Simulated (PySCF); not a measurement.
Species: C5H10N (doublet state).
Z-matrix (Å and degrees, GFN2-xTB geometry), rows numbered from 1:
```
C 
C   1  1.5362
C   2  1.5336  1  109.93
C   2  1.5352  1  109.98  3  -120.90
C   2  1.4829  1  111.74  3   120.76
N   5  1.2374  2  128.81  1    15.19
H   1  1.0871  2  110.20  3   -59.37
H   1  1.0881  2  110.15  3    60.86
H   1  1.0866  2  110.02  3  -178.77
H   3  1.0879  2  110.42  1    60.14
H   3  1.0877  2  110.04  1   -59.66
H   3  1.0877  2  110.62  1  -179.72
H   4  1.0879  2  110.42  1   -59.41
H   4  1.0878  2  109.81  1    60.46
H   4  1.0878  2  110.61  1  -179.56
H   6  1.0135  5  120.46  2   178.60
```

The hyperfine couplings belong to this conformer and change with its torsions.

The species is `[H]/N=[C]/C(C)(C)C` [radical].

The calculation used UKS B3LYP, pcH-1 on C H N, non-relativistic, mean-field spin-orbit, GIAO (PySCF). Geometry: GFN2-xTB; no solvent, vibrations or thermal averaging. The geometry wasn't refined by DFT: couplings that depend on bond lengths, twists or pyramidal angles can differ widely from those at the functional's own minimum. The SCF solution wasn't tested for stability.

What is the g tensor, term by term?

```tsv
Δg (ppm)	1	2	3
relativistic mass correction	-176	-176	-176
gauge correction	30	15	-41
orbital Zeeman/spin–orbit	-3098	-39	1024
total	-3244	-199	807
```

So g = 1.99908, 2.00212, 2.00313 and g_iso = 2.00144; the tensor is rhombic: the two nearest values differ by 25 % of g3 − g1. 

How much does each term add to the isotropic shift?

The orbital-Zeeman/spin–orbit term -704, the mass correction -176 and the gauge correction 1 ppm, for a total of -879 ppm. The orbital-Zeeman/spin–orbit term is the largest in size. The mass correction is the same along every axis, so the anisotropy comes from the other two: their spans along these axes are 71 (gauge) and 4122 ppm (orbital Zeeman/spin–orbit).

What effective moment and Curie constant follow for a powder?

With the mean of g² = 4.0058 and S(S+1) = 0.75: μ_eff = √(⟨g²⟩S(S+1)) = 1.733 μB and χT = 0.12505·⟨g²⟩·S(S+1) = 0.376 cm³ K/mol (cgs; spin-Hamiltonian part alone).

What are the electron Larmor frequencies g μB B/h along the three axes at 330 mT?

9.2333, 9.2473, 9.2520 GHz for g1, g2 and g3, a range of 18.7 MHz.

In a frozen sample, at which fields do the three g values resonate at 9.5, 34, 94 and 263 GHz (hyperfine left aside), and which band first spreads them over more than twice a line width of 0.5 mT?

```tsv
band	GHz	B(g3) mT	B(g2) mT	B(g1) mT	spread mT
X	9.5	338.85	339.02	339.53	0.69
Q	34.0	1212.72	1213.33	1215.17	2.46
W	94.0	3352.80	3354.49	3359.60	6.79
J	263.0	9380.71	9385.43	9399.72	19.01
```

The spread grows in proportion to the frequency. Q band is the first where it exceeds 1.0 mT.

Largest spin populations (Mulliken): C5 (+0.74) and N6 (+0.16).

The HOMO–LUMO gaps are 5.12 eV among the α and 6.96 eV among the β orbitals.

The run took 38 s (with the writing of density and orbital grids) on AMD EPYC 7B13, one thread (shared host), and the process peaked at 1.0 GiB of memory.
